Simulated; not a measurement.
in.yaml

```yaml
crystal:
  periodic: [false, false, false]
  atoms:
    - {symbol: Si, position_ang: [0.000000, 0.000000, 0.000000]}
    - {symbol: Si, position_ang: [0.000000, 0.000000, 2.800000]}
basis:
  gaussian: {orbitals: 6-31G}
hamiltonian: {pseudopotentials: {relativity: none}}
correlation: {method: fic_mrcisd_q, electrons: outside_noble_gas, active_space: {window: {electrons: 2, orbitals: 4}}}
accuracy: high
scf: {lower_state_search: off}
```

```sh
$ dft run in.yaml --threads 1 --pin off --events-out ev --progress --plain --max-ram 2393MiB
```

Log:

```
these checks for a lower state are left out or cut short: stability, starts, cluster_reference, orbital_swaps, neighbouring_geometries, increment
506 factors; integrals over basis functions are off by at most 3.7e-9 eV
mean field evaluation 1: about -15717.7079 eV, gradient 3.1e0 eV
mean field evaluation 2: about -15717.7091 eV, gradient 3.1e0 eV
mean field evaluation 4: about -15717.7902 eV, gradient 1.1e-1 eV
mean field evaluation 8: about -15717.7902 eV, gradient 1.1e-4 eV
mean field -15717.79015610 eV, -577.6181343359 hartree, gradient 2.7e-8 eV, S^2 0.000000; 0 other end points of the search recorded, 0 dependent functions left out
reference -15717.79015610 eV, -577.6181343359 hartree; 14, 14 occupied and 12, 12 virtual orbitals, 506 factors
state -15719.10789141 eV, -577.6665602152 hartree
contracted CI cycle   1: correlation 0.00000000 eV, 0.0000000000 hartree, residual 7.19e0 eV
contracted CI cycle   2: correlation -1.91568115 eV, -0.0703999838 hartree, residual 1.85e0 eV
contracted CI cycle   3: correlation -2.06938293 eV, -0.0760484199 hartree, residual 7.30e-1 eV
contracted CI cycle   4: correlation -2.09036284 eV, -0.0768194175 hartree, residual 2.18e-1 eV
contracted CI cycle   5: correlation -2.09226009 eV, -0.0768891402 hartree, residual 6.08e-2 eV
contracted CI cycle   6: correlation -2.09241589 eV, -0.0768948657 hartree, residual 2.37e-2 eV
...
contracted CI cycle   8: correlation -2.09244844 eV, -0.0768960619 hartree, residual 4.80e-3 eV
contracted CI cycle   9: correlation -2.09244954 eV, -0.0768961022 hartree, residual 1.92e-3 eV
contracted CI cycle  10: correlation -2.09244968 eV, -0.0768961074 hartree, residual 5.53e-4 eV
contracted CI cycle  11: correlation -2.09244969 eV, -0.0768961079 hartree, residual 1.69e-4 eV
contracted CI cycle  12: correlation -2.09244969 eV, -0.0768961079 hartree, residual 5.19e-5 eV
contracted CI cycle  13: correlation -2.09244969 eV, -0.0768961079 hartree, residual 1.92e-5 eV
contracted CI cycle  14: correlation -2.09244969 eV, -0.0768961079 hartree, residual 8.82e-6 eV
contracted CI cycle  15: correlation -2.09244969 eV, -0.0768961079 hartree, residual 4.10e-6 eV
contracted CI cycle  16: correlation -2.09244969 eV, -0.0768961079 hartree, residual 1.56e-6 eV
contracted CI cycle  17: correlation -2.09244969 eV, -0.0768961079 hartree, residual 4.35e-7 eV
state -15719.10789141 eV, -577.6665602152 hartree; corrected -15721.41795993 eV, -577.7514536675 hartree
Total energy: -15721.41795993 eV, -577.7514536675 hartree
Checks for a lower state left out: stability, starts, cluster_reference, orbital_swaps, neighbouring_geometries, increment
```

Natural occupations: 0.8247 0.8247 0.1753 0.1753.

Ran on 1 thread of Arm Neoverse V1, shared host: 1.1 s wall, 0.19 GiB peak host memory.
